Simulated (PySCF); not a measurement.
Spectroscopic constants of LiCl, closed-shell singlet (the spin of the measured ground state).

The constants come from a fifth-degree fit in 1/R (seven points, main isotopes). Runs in def2 and cc sets follow the lowest solution found near the PBE0 minimum. The singlet is held restricted.

Rows in 3-21G carry no dispersion term and start afresh at each structure.

Codes used: PySCF for 3-21G rows. Values without a source in brackets are computed.

Energies at HF/3-21G:

```
R (Å)       E (hartree)
--------  -------------
1.875117  -464.77901712
1.925523  -464.78389382
1.971897  -464.78704471
2.024320  -464.78931124
2.076742  -464.79042611
2.137230  -464.79053561
2.207799  -464.78938473
```

Problem. With a reduced mass of 5.8436 u, find the minimum, the force constant and the constants.

Solution. A fifth-degree polynomial in 1/R puts the minimum at r_e = 2.1123 Å with force constant 133 N/m. Then ω_e = (1/2πc)√(k/μ) = 622 cm⁻¹ and B_e = h/(8π²cμr_e²) = 0.6466 cm⁻¹; the cubic and quartic terms give α_e = 0.0063 and ω_e x_e = 3.6 cm⁻¹.
